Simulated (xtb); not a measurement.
# GFN2-xTB run of C3H5F3 (1,2,2-trifluoropropane)

What is the solvation energy at fixed shape (ALPB, benzene) of C3H5F3 (1,2,2-trifluoropropane) at GFN2-xTB? 

The results are computed with xtb 6.7.1 later snapshot.

## Step 1: The molecule

C3H5F3 has 11 atoms, charge 0, and is taken as a singlet. SMILES: `CC(F)(F)CF`. Geometry: optimised at GFN2-xTB. This is one conformer, not always the lowest.

Bond lengths: C1–C2 1.514 Å, C2–F3 1.363 Å, C2–F4 1.368 Å, C2–C5 1.535 Å, C5–F6 1.364 Å, C1–H7 1.087 Å, C1–H8 1.086 Å, C1–H9 1.086 Å, C5–H10 1.094 Å, C5–H11 1.094 Å. Some angles: C1–C2–F3 110.2°, C1–C2–F4 110.4°, C1–C2–C5 114.5°, F3–C2–F4 104.5°, F3–C2–C5 109.7°, F4–C2–C5 107.0°, C2–C5–F6 110.8°, C2–C1–H7 109.2°, C2–C1–H8 109.5°, C2–C1–H9 109.2°.

## Step 2: A single-point energy at GFN2-xTB

Input file detailed.inp:

```
$chrg 0
$spin 0
$end
```

Input file input.xyz:

```xyz
11

C     -1.12945    -0.33402    -0.55716
C     -0.03570    -0.31115     0.49004
F     -0.54079     0.08948     1.69093
F      0.43002    -1.57687     0.72034
C      1.17800     0.55462     0.12397
F      0.78195     1.71399    -0.47640
H     -1.94106    -0.96946    -0.21148
H     -0.73171    -0.72577    -1.48897
H     -1.49790     0.67622    -0.71164
H      1.81020     0.00948    -0.58362
H      1.74165     0.81658     1.02460
```

Command:

```sh
$ xtb input.xyz --gfn 2 -I detailed.inp > xtb.out 2> xtb.err
```

What it wrote:

```text
* xtb version 6.7.1
[...]
          :  # basis functions                  29          :
[...]
          :  # electrons                        38          :
[...]
          :  Hamiltonian                  GFN2-xTB          :
[...]
          :  net charge                          0          :
          :  unpaired electrons                  0          :
[...]
   *** convergence criteria satisfied after 9 iterations ***
[...]
         ::                     SUMMARY                     ::
         :::::::::::::::::::::::::::::::::::::::::::::::::::::
         :: total energy             -23.175782735952 Eh    ::
         :: gradient norm              0.000112241733 Eh/a0 ::
         :: HOMO-LUMO gap             11.924355449684 eV    ::
         ::.................................................::
         :: SCC energy               -23.313934442733 Eh    ::
         :: -> isotropic ES            0.041765050324 Eh    ::
         :: -> anisotropic ES          0.000372457568 Eh    ::
         :: -> anisotropic XC         -0.012073575037 Eh    ::
         :: -> dispersion             -0.004852923683 Eh    ::
         :: repulsion energy           0.138151706781 Eh    ::
         :: add. restraining           0.000000000000 Eh    ::
         :: total charge               0.000000000000 e     ::
         :::::::::::::::::::::::::::::::::::::::::::::::::::::
[...]
        19        2.0000           -0.4668797             -12.7044 (HOMO)
        20                         -0.0286677              -0.7801 (LUMO)
[...]
     #   Z          covCN         q      C6AA      α(0)
     1   6          3.755    -0.130    23.045     6.845
     2   6          3.517     0.327    16.821     6.052
     3   9          0.788    -0.227    11.513     4.008
     4   9          0.789    -0.237    11.625     4.027
     5   6          3.610     0.091    19.551     6.385
     6   9          0.784    -0.233    11.582     4.020
     7   1          0.925     0.083     1.953     2.185
     8   1          0.925     0.074     2.040     2.234
     9   1          0.925     0.086     1.917     2.165
    10   1          0.924     0.079     1.992     2.207
    11   1          0.924     0.086     1.917     2.165
[...]
     #   Z sym  total        # sym  WBO       # sym  WBO       # sym  WBO
 ---------------------------------------------------------------------------
     1   6      3.981 --     2      0.991     8      0.980     7      0.978
                             9      0.977
     2   6      3.851 --     1      0.991     5      0.962     3      0.939
                             4      0.928
     3   9      1.043 --     2      0.939
     4   9      1.030 --     2      0.928
     5   6      3.903 --    10      0.966    11      0.965     2      0.962
                             6      0.955
     6   9      1.016 --     5      0.955
     7   1      0.993 --     1      0.978
     8   1      0.994 --     1      0.980
     9   1      0.993 --     1      0.977
    10   1      0.994 --     5      0.966
[...]
molecular dipole:
                 x           y           z       tot (Debye)
 q only:        0.056      -0.110      -0.654
   full:        0.152      -0.147      -0.677       1.804
molecular quadrupole (traceless):
[...]
          | TOTAL ENERGY              -23.175782735952 Eh   |
          | GRADIENT NORM               0.000112241733 Eh/α |
          | HOMO-LUMO GAP              11.924355449684 eV   |
           -------------------------------------------------
[...]
```

Standard error:

```text
normal termination of xtb
```

Run time: 0.021 s. Hardware: 1 thread of Arm Neoverse V2, shared host.

## Step 3: The energy at GFN2-xTB (ALPB benzene)

Input file mol.xyz:

```xyz
11
start
C     -1.12945400    -0.33402400    -0.55716400
C     -0.03570300    -0.31115000     0.49003800
F     -0.54079000     0.08948400     1.69093100
F      0.43001500    -1.57687000     0.72034500
C      1.17800500     0.55462100     0.12397400
F      0.78195200     1.71399100    -0.47640200
H     -1.94105800    -0.96946500    -0.21147600
H     -0.73171200    -0.72577300    -1.48897400
H     -1.49790200     0.67622500    -0.71164400
H      1.81019700     0.00948200    -0.58362400
H      1.74165000     0.81657900     1.02459600
```

Command:

```sh
$ xtb mol.xyz --alpb benzene -c 0 --gfn 2 > xtb.out 2> xtb.err
```

What it wrote (excerpt; [...] marks lines left out):

```text
* xtb version 6.7.1
[...]
      * Solvation model:               ALPB
        Solvent                        benzene
[...]
        Solvent mass                       7.8110E+01 g/mol
[...]
          :  # basis functions                  29          :
[...]
          :  # electrons                        38          :
[...]
          :  Hamiltonian                  GFN2-xTB          :
[...]
          :  net charge                          0          :
          :  unpaired electrons                  0          :
[...]
   *** convergence criteria satisfied after 9 iterations ***
[...]
         ::                     SUMMARY                     ::
         :::::::::::::::::::::::::::::::::::::::::::::::::::::
         :: total energy             -23.180951591897 Eh    ::
         :: w/o Gsasa/hb/shift       -23.178449723071 Eh    ::
         :: gradient norm              0.005509111995 Eh/a0 ::
         :: HOMO-LUMO gap             11.935326188956 eV    ::
         ::.................................................::
         :: SCC energy               -23.319102394609 Eh    ::
         :: -> isotropic ES            0.043906994385 Eh    ::
         :: -> anisotropic ES          0.000186375419 Eh    ::
         :: -> anisotropic XC         -0.011659943734 Eh    ::
         :: -> dispersion             -0.004834182670 Eh    ::
         :: -> Gsolv                  -0.005313893636 Eh    ::
         ::    -> Gelec               -0.002812024810 Eh    ::
         ::    -> Gsasa               -0.007176317452 Eh    ::
         ::    -> Ghb                  0.000000000000 Eh    ::
         ::    -> Gshift               0.004674448626 Eh    ::
[...]
        19        2.0000           -0.4671557             -12.7120 (HOMO)
        20                         -0.0285406              -0.7766 (LUMO)
[...]
molecular dipole:
                 x           y           z       tot (Debye)
 q only:        0.068      -0.124      -0.718
   full:        0.160      -0.156      -0.718       1.911
molecular quadrupole (traceless):
[...]
          | TOTAL ENERGY              -23.180951591897 Eh   |
          | GRADIENT NORM               0.005509111995 Eh/α |
          | HOMO-LUMO GAP              11.935326188956 eV   |
           -------------------------------------------------
[...]
```

Standard error:

```text
normal termination of xtb
```

Wall time 0.021 s (1 thread of Arm Neoverse V2, shared host).

## Step 4: Results

Level: GFN2-xTB.

| quantity | value |
| --- | --- |
| gas phase: total energy | -23.17578 Eh |
| gas phase: dipole moment | 1.80 D |
| gas phase: HOMO energy | -12.70 eV |
| gas phase: LUMO energy | -0.78 eV |
| gas phase: HOMO–LUMO gap | 11.92 eV |
| gas phase: dispersion energy | -12.74 kJ/mol |
| gas phase: mean polarisability (D4 model) | 42.3 bohr³ |
| ALPB, benzene: total energy | -23.18095 Eh |
| ALPB, benzene: dipole moment | 1.91 D |
| ALPB, benzene: HOMO energy | -12.71 eV |
| ALPB, benzene: LUMO energy | -0.78 eV |
| ALPB, benzene: HOMO–LUMO gap | 11.94 eV |
| ALPB, benzene: dispersion energy | -12.69 kJ/mol |
| ALPB, benzene: solvent term in the energy | -14.0 kJ/mol |
| ALPB, benzene: mean polarisability (D4 model) | 42.2 bohr³ |
| energy change from gas to solvent at fixed shape | -0.141 eV |

What this shows: The solvent model (ALPB, benzene) lowers the energy by 0.14 eV (−3.2 kcal/mol) at the same shape.
